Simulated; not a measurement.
Species: sum formula AlNH₂Cl₂, charge 0, multiplicity 1. 
Geometry from a B3LYP-D3(BJ)/def2-TZVP optimisation:
```xyz
6

N     -2.0698    -0.2339     0.0098
Al    -0.3309    -0.0374     0.0016
Cl     0.5045     1.8721    -0.1477
Cl     0.9109    -1.7122     0.1410
H     -2.7288     0.5255    -0.0538
H     -2.5421    -1.1211     0.0789
```
Charge 0, spin multiplicity 1.


Wanted: enthalpy of formation at 298 K (from the atomisation energy, B3LYP-D3(BJ)/def2-TZVP harmonic zero-point and thermal terms from the program, and the atoms' enthalpies of formation in the G2/97 table; no spin-orbit terms, and no core term in the frozen-core levels), in kcal/mol. Cores are frozen in the correlated levels unless marked. Open shells are spin-unrestricted. Spin-orbit coupling is left out. Non-relativistic. The coupled-cluster limit lacks core correlation, which all-electron functionals hold. Basis-set limits of correlation are two-point, X^-3; Hartree-Fock from the larger set (for Q and 5 zeta extrapolated as (X+1)exp(-9√X)).

```csv
level,program,enthalpy of formation at 298 K (kcal/mol)
B3LYP-D3(BJ)/def2-TZVPD,unnamed code + dftd3,-114.1
MP2/6-31G,unnamed code,-1.5
RI-MP2/aug-cc-pV(Q+d)Z,unnamed code,-130.6
```

**Question.** What does CCSD(T)/CBS(cc-pV(Q+d)Z,cc-pV(5+d)Z) give?

**Answer.** -122.3 kcal/mol, so RI-MP2/aug-cc-pV(Q+d)Z differs from it by -8.3 kcal/mol.
